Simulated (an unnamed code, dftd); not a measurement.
Reaction: H2S (sulfane, SMILES S) → H2S+ (parent SMILES S, doublet) + e-
Each species at its own B3LYP-D3(BJ)/def2-TZVP minimum (unnamed code).

Property: adiabatic ionisation energy (0 K, harmonic B3LYP-D3(BJ) zero-point energies), in eV. Radicals and triplets start from unrestricted determinants; spin-orbit coupling is neglected. Cores are frozen in correlated methods. Rows without X2C or -DK are non-relativistic. CBS(X,Y): correlation extrapolated as X^-3, Hartree-Fock from the larger set (Q,5: extrapolated as (X+1)exp(-9√X)). A bracket is a step between two methods taken in the basis named. The functionals are non-relativistic, so their misses hold any scalar relativity. '+ core + X2C': CCSD(T) terms for core correlation (cc-pwCVTZ, 1s frozen past Ne) and scalar relativity (cc-pVTZ-DK).

Compared with CCSD(T)/CBS(cc-pV(Q+d)Z,cc-pV(5+d)Z) + [CCSDT(Q) - CCSD(T)]/cc-pV(Q+d)Z + [CCSDTQ - CCSDT(Q)]/cc-pV(D+d)Z + core + X2C (unnamed code): 10.47 eV.

Costs are rough ratios of core time, to one figure, on one kind of shared machine, summed over the single points of the molecules; atoms, geometries and frequencies are left out. The first row took roughly 3 core seconds; short runs hold start-up time.

| level | program | cost relative to the first row | difference (eV) |
|---|---|---|---|
| r2SCAN-D4/def2-TZVPD | unnamed code + dftd4 | 1 | -0.17 |
| r2SCANh/def2-TZVPD | unnamed code | 1 | -0.18 |
| CCSD(T)/cc-pV(T+d)Z | unnamed code | 3 | -0.19 |
| CCSDT(Q)/cc-pV(D+d)Z | unnamed code | 6 | -0.56 |
| CCSD(T)/cc-pV(Q+d)Z | unnamed code | 9 | -0.07 |
| CCSDT(Q)/cc-pV(T+d)Z | unnamed code | 30 | -0.19 |

The dearest row costs roughly 30 times the first. Costs within a factor of two don't rank. The table holds for this case alone.
